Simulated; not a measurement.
The input, for the program:

```yaml
crystal:
  periodic: [false, false, false]
  atoms:
    - {symbol: Ge, position_ang: [0.001676, -0.008929, 0.319644]}
    - {symbol: O, position_ang: [0.000843, 0.091935, -1.470820]}
    - {symbol: H, position_ang: [1.308492, -0.714228, 0.743300]}
    - {symbol: H, position_ang: [-0.053970, 1.426783, 0.770554]}
    - {symbol: H, position_ang: [-1.356039, -0.760863, 0.721614]}
    - {symbol: H, position_ang: [-0.032644, -0.767524, -1.924643]}
basis:
  gaussian: {orbitals: STO-3G}
hamiltonian: {xc: pbe0}
correlation: {active_space: {window: {electrons: 2, orbitals: 2}}}
```

```sh
$ dft run in.yaml --threads 1 --pin off --events-out ev --progress --plain --max-ram 2393MiB
```

**Question.** One thing in this input was set wrong on purpose, beside settings that are merely unusual. What is the gravest fault, and what does the program do?

**Answer.** Active space on a functional. How the run ends: refused.
```
Error: invalid value for `correlation.active_space`: it starts from restricted Hartree–Fock orbitals; set hamiltonian.xc: hf without magnetization.spin_polarized
```

Timing: the run behind this (6 atoms in its input) lasted 0.03 s of wall time on one thread of Intel Xeon at 2.5 GHz. The host was shared with other jobs. The program was a development build.
